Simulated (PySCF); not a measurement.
All runs: PySCF with density fitting, gas phase, non-relativistic, closed shells, each molecule at its own PBE0-D3(BJ)/def2-TZVP geometry. Shieldings use GIAOs. Starting from KT3/pcSseg-2, one thing was changed at a time: the functional to B97-2, the functional to PBE0, the functional to wB97X-D.

Changes against KT3/pcSseg-2 in 4 molecules:

```json
{"molecule": "C#CCNC", "changed to": "B97-2", "mean 15N shielding (ppm)": "+9.7", "mean 1H shielding (ppm)": "+0.12", "HOMO energy (eV)": "-1.00", "mean 13C shielding (ppm)": "-1.3"}
{"molecule": "C#CCNC", "changed to": "PBE0", "mean 15N shielding (ppm)": "+11.9", "mean 1H shielding (ppm)": "+0.02", "HOMO energy (eV)": "-1.26", "mean 13C shielding (ppm)": "-2.0"}
{"molecule": "C#CCNC", "changed to": "wB97X-D", "mean 15N shielding (ppm)": "+13.5", "mean 1H shielding (ppm)": "+0.16", "HOMO energy (eV)": "-3.15", "mean 13C shielding (ppm)": "-2.0"}
{"molecule": "[C-]#[N+]C(C)C", "changed to": "B97-2", "mean 15N shielding (ppm)": "-7.1", "mean 1H shielding (ppm)": "+0.04", "HOMO energy (eV)": "-1.10", "mean 13C shielding (ppm)": "-1.5"}
{"molecule": "[C-]#[N+]C(C)C", "changed to": "PBE0", "mean 15N shielding (ppm)": "-11.5", "mean 1H shielding (ppm)": "-0.06", "HOMO energy (eV)": "-1.37", "mean 13C shielding (ppm)": "-1.9"}
{"molecule": "[C-]#[N+]C(C)C", "changed to": "wB97X-D", "mean 15N shielding (ppm)": "-13.0", "mean 1H shielding (ppm)": "+0.06", "HOMO energy (eV)": "-3.42", "mean 13C shielding (ppm)": "-1.9"}
{"molecule": "CN(C)C#N", "changed to": "B97-2", "mean 15N shielding (ppm)": "-2.4", "mean 1H shielding (ppm)": "+0.05", "HOMO energy (eV)": "-0.94", "mean 13C shielding (ppm)": "-0.2"}
{"molecule": "CN(C)C#N", "changed to": "PBE0", "mean 15N shielding (ppm)": "-4.0", "mean 1H shielding (ppm)": "-0.06", "HOMO energy (eV)": "-1.19", "mean 13C shielding (ppm)": "-0.4"}
{"molecule": "CN(C)C#N", "changed to": "wB97X-D", "mean 15N shielding (ppm)": "-3.2", "mean 1H shielding (ppm)": "+0.06", "HOMO energy (eV)": "-3.02", "mean 13C shielding (ppm)": "-0.6"}
{"molecule": "C1=NCCC1", "changed to": "B97-2", "mean 15N shielding (ppm)": "-18.9", "mean 1H shielding (ppm)": "+0.04", "HOMO energy (eV)": "-1.04", "mean 13C shielding (ppm)": "-0.3"}
{"molecule": "C1=NCCC1", "changed to": "PBE0", "mean 15N shielding (ppm)": "-26.7", "mean 1H shielding (ppm)": "-0.09", "HOMO energy (eV)": "-1.31", "mean 13C shielding (ppm)": "-0.4"}
{"molecule": "C1=NCCC1", "changed to": "wB97X-D", "mean 15N shielding (ppm)": "-27.8", "mean 1H shielding (ppm)": "+0.07", "HOMO energy (eV)": "-3.21", "mean 13C shielding (ppm)": "-0.5"}
```

For `[C-]#[N+]CCC` the KT3/pcSseg-2 run gave mean 15N shielding 81.7 ppm, mean 1H shielding 29.68 ppm, HOMO energy -7.24 eV, mean 13C shielding 120.7 ppm. The changed runs lost their labels:

```csv
run,mean 15N shielding (ppm),mean 1H shielding (ppm),HOMO energy (eV),mean 13C shielding (ppm)
A,74.0,29.76,-8.34,119.5
B,68.3,29.79,-10.66,119.4
C,70.1,29.65,-8.61,119.2
```

**Question.** Which run belongs to which change?

**Answer.** A: B97-2; B: wB97X-D; C: PBE0.

| run | change of mean 15N shielding (ppm), here / mean of the others | change of mean 1H shielding (ppm), here / mean of the others | change of HOMO energy (eV), here / mean of the others | change of mean 13C shielding (ppm), here / mean of the others | next best match |
| --- | --- | --- | --- | --- | --- |
| A | -7.7 / -4.7 | +0.08 / +0.06 | -1.10 / -1.02 | -1.2 / -0.8 | PBE0 |
| B | -13.4 / -7.6 | +0.11 / +0.09 | -3.42 / -3.20 | -1.3 / -1.3 | PBE0 |
| C | -11.6 / -7.6 | -0.03 / -0.05 | -1.37 / -1.28 | -1.5 / -1.2 | B97-2 |

Each run is given to the change whose mean effect on the other molecules lies nearest, every quantity measured in units of its scatter between molecules.

**Question.** Would one quantity have been enough? Give each run to the change with the nearest mean effect on that quantity alone.

**Answer.** HOMO energy: 3 of 3 runs rightly; mean 1H shielding: 2 of 3 runs rightly; mean 15N shielding: 1 of 3 runs rightly; mean 13C shielding: 1 of 3 runs rightly.

Only sets that this rule tells apart clearly are shown.

Wall time of the runs with 11 to 12 atoms in the input: B97-2/pcSseg-2 NMR shielding (5 runs), 15 to 53 s each; PBE0/pcSseg-2 NMR shielding (5 runs), 20 to 60 s each; wB97X-D/pcSseg-2 NMR shielding (5 runs), 20 to 71 s each; KT3/pcSseg-2 NMR shielding (5 runs), 24 to 69 s each. They ran on one thread of various AMD EPYC, Arm Neoverse and Intel Xeon processors. This isn't a like-for-like benchmark. The hosts were shared, so the times are rough.
